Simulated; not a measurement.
Reactions of C4H6S (`CC1=CSC1`).

Calculated with an electronic-structure code (gas phase, PBE0-D4/def2-TZVP geometries, no zero-point term in ΔE). CBS: MP2 limit from def2 TZ/QZ plus the TZ coupled-cluster correction, frozen cores. This one scheme is used for every species, atoms too. For atomizations the MP2-based limit and the directly extrapolated one differ by several kJ/mol either way, and by 10 to 25 for some Ge, Se and Sn compounds, so smaller differences from it don't rank the levels. Functionals use def2-TZVPP. B3LYP here is the variant with VWN-RPA as its local correlation; programs differ in this. Open shells (•) are unrestricted, without spin–orbit coupling. Spin–orbit coupling would lower the free atoms: a little for C, S. One conformer a species, not always the lowest.

```tsv
reaction	B2PLYP (kcal/mol)	r2SCAN-D4 (kcal/mol)	B3LYP-D4 (kcal/mol)	CCSD/CBS(def2) (kcal/mol)
`CC1=CSC1` → `C1=CSCC1`	-15.8	-16.4	-16.2	-16.6
`CC1=CSC1` → `C/C=C1\CS1`	4.3	3.1	3.7	6.2
`CC1=CSC1` + NH₃ → `NC1=CSC1` + CH₄	2.4	1.6	1.7	4.0
`CC1=CSC1` → `CCC1=CS1`	26.9	28.1	26.9	27.5
`CC1=CSC1` → `C=C1SC1C`	3.0	1.6	2.2	4.9
`CC1=CSC1` → `CC(C)=C=S`	-4.2	-3.6	-4.9	0.4
`CC1=CSC1` → 4 C• + 6 H• + S•	1060.0	1076.9	1070.1	1050.7
`CC1=CSC1` → `C=C=C(C)S`	10.0	10.6	7.9	12.2
`CC1=CSC1` → `CC1C=CS1`	1.9	2.0	1.9	1.6
`CC1=CSC1` → `C=CC(C)=S`	-5.3	-3.7	-6.5	-2.9
```

Problem. Give the CCSD(T)/CBS values in the same order. (Estimate.)

Solution. The calculation gave: -16.4, 6.1, 4.0, 27.4, 4.5, -0.2, 1069.5, 12.5, 1.3, -3.5 kcal/mol.

Largest T1 diagnostic: 0.017, for `C=CC(C)=S`.

Wall-clock times of runs on species here (4 to 11 atoms): PBE0-D4/def2-TZVPP single point (12 runs), 0.25 to 4.6 s each; r2SCAN-D4/def2-TZVPP single point (12 runs), 0.6 to 8 s each; PBE0-D4/def2-TZVP relaxation (12 runs), 0.85 to 41 s each; CCSD(T)/def2-TZVPP single point (12 runs), 0.55 s to 3.4 min each. They ran on 2 to 4 threads of various AMD EPYC and Arm Neoverse processors (where recorded). Some hosts were shared with other jobs. The program was a development build.
